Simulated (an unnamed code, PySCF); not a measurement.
Dimer: CH4 (SMILES C) (first 5 atoms) with C2H6 (SMILES CC); geometry from B3LYP-D3(BJ)/def2-TZVP.
(charge 0, multiplicity 1):
```xyz
13

C     -0.02753     0.02288     0.12921
H     -0.98491    -0.49550     0.09257
H      0.26732     0.31150    -0.87885
H     -0.11932     0.91198     0.75091
H      0.72671    -0.63828     0.55383
C     -0.39608    -0.65552     3.93209
C      0.43051     0.62683     3.90601
H      0.20083    -1.50538     4.26968
H     -0.78317    -0.89724     2.94073
H     -1.24961    -0.56372     4.60698
H      0.81642     0.87108     4.89784
H     -0.16575     1.47627     3.56629
H      1.28480     0.53489     3.23262
```

Quantity: the interaction energy.

Interaction energies are E(AB) − E(A) − E(B) at the monomers' geometry in the complex; basis-set methods are counterpoise corrected.

Cores are frozen in the correlated methods. CBS(a, b) extrapolates the correlation energy as X⁻³ and adds the Hartree–Fock energy of set b.

Programs: unnamed code (Gaussian orbitals); PySCF for the dispersion terms. Values without a source in brackets are computed.

Costs are ratios of core time to PBE/def2-TZVPPD (roughly 6 s), for whole runs (searches for the state included, and forces where a run took them) on one shared machine, so rough; each difference counts from -35.9 meV (MP2/CBS(aug-cc-pVDZ, aug-cc-pVTZ) + ΔCCSD(T)/aug-cc-pVDZ, a level with limits of its own).

```csv
level,basis functions,cost,difference (meV)
PBE/def2-TZVPPD,281,×1,30.4
revPBE-D3(BJ)/def2-TZVPPD,281,×1,-3.5
PBE0/def2-TZVPPD,281,×1,33.2
PBE0-D3(BJ)/def2-TZVPPD,281,×1,-3.2
B3LYP/def2-TZVPPD,281,×2,57.3
B3LYP-D3(BJ)/def2-TZVPPD,281,×2,1.6
CAM-B3LYP-D3(BJ)/def2-TZVPPD,281,×2,1.7
r2SCAN/def2-TZVPPD,281,×2,20.9
B97M-V/def2-TZVPPD,281,×3,6.1
B2PLYP-D3(BJ)/def2-TZVPPD,281,×3,8.0
wB97X-V/def2-TZVPPD,281,×3,2.0
CCSD(T)/aug-cc-pVDZ,159,×8,7.6
```

The unnamed code is a program for electronic structure.
